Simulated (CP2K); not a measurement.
# GFN2-xTB run of CH5FN2 (SMILES NC(N)F)

What is the energy change on altering one bond length of CH5FN2 at GFN2-xTB? 

The calculation is run with CP2K 2026.2.

### 1 The structure to begin with

CH5FN2: 9 atoms, total charge 0, spin state singlet. SMILES: `NC(N)F`. The shape is that of a GFN2-xTB optimisation. This is one conformer, not always the lowest.

Bond lengths: N1–C2 1.426 Å, C2–N3 1.411 Å, C2–F4 1.412 Å, N1–H5 1.011 Å, N1–H6 1.011 Å, C2–H7 1.109 Å, N3–H8 1.011 Å, N3–H9 1.015 Å. Some angles: N1–C2–N3 109.8°, N1–C2–F4 106.1°, N3–C2–F4 112.1°, N1–C2–H7 116.1°, N3–C2–H7 109.5°, F4–C2–H7 103.3°, C2–N1–H5 111.7°, C2–N1–H6 110.5°, C2–N3–H8 111.8°, C2–N3–H9 110.2°.

### 2 A single-point energy at GFN2-xTB

molecule.pdb

```
HETATM    1 N    MOL A   1      -0.953   0.537  -0.571  1.00  0.00           N
HETATM    2 C    MOL A   1       0.344   0.065  -0.211  1.00  0.00           C
HETATM    3 N    MOL A   1       0.297  -0.530   1.067  1.00  0.00           N
HETATM    4 F    MOL A   1       0.716  -0.858  -1.213  1.00  0.00           F
HETATM    5 H    MOL A   1      -0.931   1.077  -1.426  1.00  0.00           H
HETATM    6 H    MOL A   1      -1.352   1.083   0.180  1.00  0.00           H
HETATM    7 H    MOL A   1       1.161   0.815  -0.240  1.00  0.00           H
HETATM    8 H    MOL A   1       1.172  -0.977   1.305  1.00  0.00           H
HETATM    9 H    MOL A   1      -0.453  -1.212   1.108  1.00  0.00           H
END
```

mol.inp

```
&GLOBAL
  PROJECT_NAME mol
  RUN_TYPE ENERGY
  PRINT_LEVEL MEDIUM
&END GLOBAL

&FORCE_EVAL
  METHOD QS
  &DFT
    &QS
      METHOD XTB
      EPS_DEFAULT 1.0E-10
      &XTB
        GFN_TYPE TBLITE
        &TBLITE
          METHOD GFN2
        &END TBLITE
        CHECK_ATOMIC_CHARGES F
      &END XTB
    &END QS
    &POISSON
      PERIODIC NONE
      POISSON_SOLVER ANALYTIC
    &END POISSON
    &SCF
      SCF_GUESS ATOMIC
      EPS_SCF 1.0E-07
      MAX_SCF 150
      ADDED_MOS 8
      &DIAGONALIZATION
        ALGORITHM STANDARD
      &END DIAGONALIZATION
      &MIXING
        METHOD DIRECT_P_MIXING
        ALPHA 0.4
      &END MIXING
      &SMEAR ON
        METHOD FERMI_DIRAC
        ELECTRONIC_TEMPERATURE [K] 300
      &END SMEAR
    &END SCF
    &PRINT
      &MOMENTS
        PERIODIC F
        REFERENCE COM
        MAX_MOMENT 1
      &END MOMENTS
      &MO ON
        ENERGIES T
        OCCUPATION_NUMBERS T
        NDIGITS 6
        &EACH
          QS_SCF 0
        &END EACH
        ADD_LAST NUMERIC
      &END MO
      &HIRSHFELD OFF
      &END HIRSHFELD
    &END PRINT
  &END DFT
  &SUBSYS
    &CELL
      ABC 12.5 12.3 12.7
      PERIODIC NONE
    &END CELL
    &TOPOLOGY
      COORD_FILE_NAME molecule.pdb
      COORD_FILE_FORMAT PDB
      CONN_FILE_FORMAT OFF
      &CENTER_COORDINATES
      &END CENTER_COORDINATES
    &END TOPOLOGY
  &END SUBSYS
&END FORCE_EVAL
```

Run with:

```bash
OMP_NUM_THREADS=1 cp2k.psmp mol.inp > mol.out
```

The program printed:

```text
CP2K| version string:                                       CP2K version 2026.2
[...]
 GLOBAL| Method name                                                        CP2K
[...]
 GLOBAL| Run type                                                         ENERGY
[...]
                             - Atoms:                                          9
[...]
                             - Spherical basis functions:                     21
[...]
 Number of electrons:                                                         26
[...]
  *** SCF run converged in    12 steps ***
[...]
  Fermi energy:                                                -0.02242190210613
[...]
 TB_DIPOLE| Moment [Debye]         -0.62653276       1.24747007       1.56950895
 TB_DIPOLE| Derivative [a.u.]       0.00000000       0.00000000       0.00000000
[...]
 ENERGY| Total FORCE_EVAL ( QS ) energy [hartree]            -15.250327477840683
[...]
```

Wall time 1.1 s (1 thread of Intel Xeon Platinum 8488C (Sapphire Rapids), shared host); peak memory 0.19 GiB.

### 3 The distorted shape

molecule.pdb

```
HETATM    1 N    MOL A   1      -0.878   0.606  -0.575  1.00  0.00           N
HETATM    2 C    MOL A   1       0.419   0.133  -0.215  1.00  0.00           C
HETATM    3 N    MOL A   1       0.372  -0.462   1.063  1.00  0.00           N
HETATM    4 F    MOL A   1       0.791  -0.790  -1.217  1.00  0.00           F
HETATM    5 H    MOL A   1      -0.856   1.145  -1.430  1.00  0.00           H
HETATM    6 H    MOL A   1      -1.277   1.151   0.175  1.00  0.00           H
HETATM    7 H    MOL A   1       1.236   0.883  -0.244  1.00  0.00           H
HETATM    8 H    MOL A   1       1.247  -0.909   1.301  1.00  0.00           H
HETATM    9 H    MOL A   1      -0.453  -1.212   1.108  1.00  0.00           H
END
```

job.inp

```
&GLOBAL
  PROJECT job
  RUN_TYPE ENERGY
  PRINT_LEVEL MEDIUM
&END

&FORCE_EVAL
  METHOD QUICKSTEP
  &DFT
    &QS
      METHOD XTB
      EPS_DEFAULT 1.0E-10
      &XTB
        GFN_TYPE TBLITE
        &TBLITE
          METHOD GFN2
        &END
        CHECK_ATOMIC_CHARGES F
      &END
    &END
    &POISSON
      PERIODIC NONE
      POISSON_SOLVER ANALYTIC
    &END
    &SCF
      SCF_GUESS ATOMIC
      EPS_SCF 1.0E-07
      MAX_SCF 150
      ADDED_MOS 8
      &DIAGONALIZATION
        ALGORITHM STANDARD
      &END
      &MIXING
        METHOD DIRECT_P_MIXING
        ALPHA 0.4
      &END
      &SMEAR ON
        METHOD FERMI_DIRAC
        ELECTRONIC_TEMPERATURE [K] 300
      &END
    &END
    &PRINT
      &MOMENTS
        PERIODIC F
        REFERENCE COM
        MAX_MOMENT 1
      &END
      &MO ON
        ENERGIES T
        OCCUPATION_NUMBERS T
        NDIGITS 6
        &EACH
          QS_SCF 0
        &END
        ADD_LAST NUMERIC
      &END
      &HIRSHFELD OFF
      &END
    &END
  &END
  &SUBSYS
    &CELL
      ABC 12.5 12.4 12.7
      PERIODIC NONE
    &END
    &TOPOLOGY
      COORD_FILE_NAME molecule.pdb
      COORD_FILE_FORMAT PDB
      CONN_FILE_FORMAT OFF
      &CENTER_COORDINATES
      &END
    &END
  &END
&END
```

Run with:

```bash
OMP_NUM_THREADS=1 cp2k.psmp -i job.inp -o job.out
```

The program printed:

```text
CP2K| version string:                                       CP2K version 2026.2
[...]
 GLOBAL| Method name                                                        CP2K
[...]
 GLOBAL| Run type                                                         ENERGY
[...]
                             - Atoms:                                          9
[...]
                             - Spherical basis functions:                     21
[...]
 Number of electrons:                                                         26
[...]
  *** SCF run converged in    13 steps ***
[...]
  Fermi energy:                                                -0.06194919579103
[...]
 TB_DIPOLE| Moment [Debye]         -0.63635436       1.24709684       1.55744046
 TB_DIPOLE| Derivative [a.u.]       0.00000000       0.00000000       0.00000000
[...]
 ENERGY| Total FORCE_EVAL ( QS ) energy [hartree]            -15.244191253927097
[...]
```

It took 1.1 s on 1 thread of Intel Xeon Platinum 8488C (Sapphire Rapids), shared host; peak memory 0.19 GiB.

### 4 Results

Level: GFN2-xTB.

```
                                                         quantity         value
                                        first shape: total energy  -15.25033 Eh
           first shape: dipole moment (from atomic charges alone)        2.10 D
                                         first shape: HOMO energy     -10.78 eV
                                         first shape: LUMO energy       0.29 eV
                                       first shape: HOMO–LUMO gap      11.07 eV
                                    distorted shape: total energy  -15.24419 Eh
       distorted shape: dipole moment (from atomic charges alone)        2.09 D
                                     distorted shape: HOMO energy     -10.77 eV
                                     distorted shape: LUMO energy      -0.79 eV
                                   distorted shape: HOMO–LUMO gap       9.98 eV
energy change with the N3–H9 bond stretched from 1.015 to 1.116 Å      0.167 eV
```

**Reading.** With the N3–H9 bond stretched from 1.015 to 1.116 Å the energy rises by 0.17 eV (3.9 kcal/mol). The dipole (first shape) comes from point charges on the atoms alone, without atomic dipoles, so it is partial. The dipole (distorted shape) comes from point charges on the atoms alone, without atomic dipoles, so it is partial.
